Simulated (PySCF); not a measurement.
Species: C5H6O.
SMILES: `Cc1ccco1`

The calculation used PBE0-D3(BJ)/def2-SVP geometry optimisation, gas phase (PySCF).

Take the most abundant isotopes and a rigid rotor. 

Question: Give the principal moments of inertia and the rotational constants in GHz.

Answer: Ia = 57.11, Ib = 141.79, Ic = 195.72 u·Å²; 505379 MHz·u·Å²/I gives 8850, 3564 and 2582 MHz, that is A = 8.8498, B = 3.5643, C = 2.5822 GHz.

Question: What kind of rotor is it?

Answer: An asymmetric top: κ = (2 × 3564 − 8850 − 2582)/(8850 − 2582) = -0.69.

Question: Is it planar, by Δ = Ic − Ia − Ib?

Answer: Not planar: Δ = Ic − Ia − Ib = -3.18 u·Å². For a rigid frame Δ = −2 Σ m c², so Σ m c² = 1.59 u·Å² lies off the ab plane, practically all of it from hydrogen. The atom farthest from that plane is 0.89 Å away.

Question: Give the other two planar moments, Paa and Pbb, and the rms extents of the mass along the axes.

Answer: Paa = Σ m a² = (Ib + Ic − Ia)/2 = 140.20 and Pbb = Σ m b² = (Ia + Ic − Ib)/2 = 55.52 u·Å². With the mass M = 82.04 u, the rms extents √(P/M) along a, b and c are 1.31, 0.82, 0.14 Å.

Question: Give the coordinates in the principal-axis frame, origin at the centre of mass.

Answer: The sense of each axis is arbitrary; atoms in the order of the calculation.
```json
{"atom": "C1", "mass (u)": "12.000", "a (Å)": "2.149", "b (Å)": "-0.016", "c (Å)": "-0.001"}
{"atom": "C2", "mass (u)": "12.000", "a (Å)": "0.672", "b (Å)": "-0.123", "c (Å)": "0.000"}
{"atom": "C3", "mass (u)": "12.000", "a (Å)": "-0.192", "b (Å)": "-1.182", "c (Å)": "0.000"}
{"atom": "C4", "mass (u)": "12.000", "a (Å)": "-1.512", "b (Å)": "-0.628", "c (Å)": "0.000"}
{"atom": "C5", "mass (u)": "12.000", "a (Å)": "-1.345", "b (Å)": "0.723", "c (Å)": "-0.001"}
{"atom": "O6", "mass (u)": "15.995", "a (Å)": "-0.031", "b (Å)": "1.034", "c (Å)": "0.001"}
{"atom": "H7", "mass (u)": "1.008", "a (Å)": "2.512", "b (Å)": "0.530", "c (Å)": "0.885"}
{"atom": "H8", "mass (u)": "1.008", "a (Å)": "2.511", "b (Å)": "0.522", "c (Å)": "-0.891"}
{"atom": "H9", "mass (u)": "1.008", "a (Å)": "2.597", "b (Å)": "-1.018", "c (Å)": "0.003"}
{"atom": "H10", "mass (u)": "1.008", "a (Å)": "0.085", "b (Å)": "-2.234", "c (Å)": "0.000"}
{"atom": "H11", "mass (u)": "1.008", "a (Å)": "-2.457", "b (Å)": "-1.165", "c (Å)": "-0.001"}
{"atom": "H12", "mass (u)": "1.008", "a (Å)": "-2.037", "b (Å)": "1.561", "c (Å)": "-0.003"}
```

Question: Which lines would a microwave search look for?

Answer: The dipole components are |μa| = 0.33 D, |μb| = 0.41 D, |μc| = 0.00 D; the mirror of this Cs structure is the ab plane, so μc vanishes by symmetry and there are no c-type lines. Intensities carry the squares of the components, which stand as 0.66 : 1.00 (a : b). Some lines, for components of 0.1 D or more:

```json
{"type": "b", "branch": "Q", "J(Ka,Kc)": "3(1,2) ← 3(0,3)", "MHz": "9249", "lower level (cm⁻¹)": "1.210"}
{"type": "b", "branch": "R", "J(Ka,Kc)": "1(1,1) ← 0(0,0)", "MHz": "11432", "lower level (cm⁻¹)": "0.000"}
{"type": "b", "branch": "R", "J(Ka,Kc)": "4(1,3) ← 3(2,2)", "MHz": "11802", "lower level (cm⁻¹)": "2.001"}
{"type": "b", "branch": "R", "J(Ka,Kc)": "3(0,3) ← 2(1,2)", "MHz": "13526", "lower level (cm⁻¹)": "0.759"}
{"type": "a", "branch": "R", "J(Ka,Kc)": "3(2,2) ← 2(2,1)", "MHz": "18439", "lower level (cm⁻¹)": "1.386"}
{"type": "a", "branch": "R", "J(Ka,Kc)": "3(1,2) ← 2(1,1)", "MHz": "19829", "lower level (cm⁻¹)": "0.857"}
{"type": "b", "branch": "Q", "J(Ka,Kc)": "3(2,2) ← 3(1,3)", "MHz": "20349", "lower level (cm⁻¹)": "1.322"}
{"type": "b", "branch": "R", "J(Ka,Kc)": "3(1,3) ← 2(0,2)", "MHz": "21321", "lower level (cm⁻¹)": "0.611"}
{"type": "a", "branch": "R", "J(Ka,Kc)": "4(1,4) ← 3(1,3)", "MHz": "22400", "lower level (cm⁻¹)": "1.322"}
{"type": "b", "branch": "Q", "J(Ka,Kc)": "4(2,3) ← 4(1,4)", "MHz": "22438", "lower level (cm⁻¹)": "2.069"}
{"type": "a", "branch": "R", "J(Ka,Kc)": "4(3,2) ← 3(3,1)", "MHz": "24808", "lower level (cm⁻¹)": "2.967"}
{"type": "a", "branch": "R", "J(Ka,Kc)": "4(2,2) ← 3(2,1)", "MHz": "25629", "lower level (cm⁻¹)": "2.021"}
{"type": "b", "branch": "R", "J(Ka,Kc)": "2(2,1) ← 1(1,0)", "MHz": "29132", "lower level (cm⁻¹)": "0.414"}
{"type": "b", "branch": "R", "J(Ka,Kc)": "3(2,1) ← 2(1,2)", "MHz": "37852", "lower level (cm⁻¹)": "0.759"}
{"type": "b", "branch": "Q", "J(Ka,Kc)": "4(4,1) ← 4(3,2)", "MHz": "40238", "lower level (cm⁻¹)": "3.794"}
{"type": "b", "branch": "R", "J(Ka,Kc)": "4(2,2) ← 3(1,3)", "MHz": "46588", "lower level (cm⁻¹)": "1.322"}
{"type": "b", "branch": "R", "J(Ka,Kc)": "4(3,1) ← 3(2,2)", "MHz": "53833", "lower level (cm⁻¹)": "2.001"}
{"type": "b", "branch": "R", "J(Ka,Kc)": "4(4,1) ← 3(3,0)", "MHz": "65035", "lower level (cm⁻¹)": "2.967"}
```

Question: Estimate the classical rotational partition function at 100 K, 298.15 K and 500 K.

Answer: Point group Cs, symmetry number σ = 1; q = (√π/σ)·√((kT/h)³/(ABC)), k/h = 20836.6 MHz/K: 18700 at 100 K, 96200 at 298.15 K, 209000 at 500 K.

No PBE0-D3(BJ)/def2-SVP frequencies stand behind this structure, so it isn't proved a minimum. Constants of a rigid frame at the computed geometry: no zero-point averaging, no centrifugal distortion. A rigid rotor knows nothing of internal rotation, which can split or shift real lines.

Timing: the PBE0-D3(BJ)/def2-SVP geometry optimisation behind this (12 atoms in its input) took 46 s of wall time on one thread of Arm Neoverse V1, with a peak memory of 0.46 GiB. The host was shared with other jobs, which can slow a run.
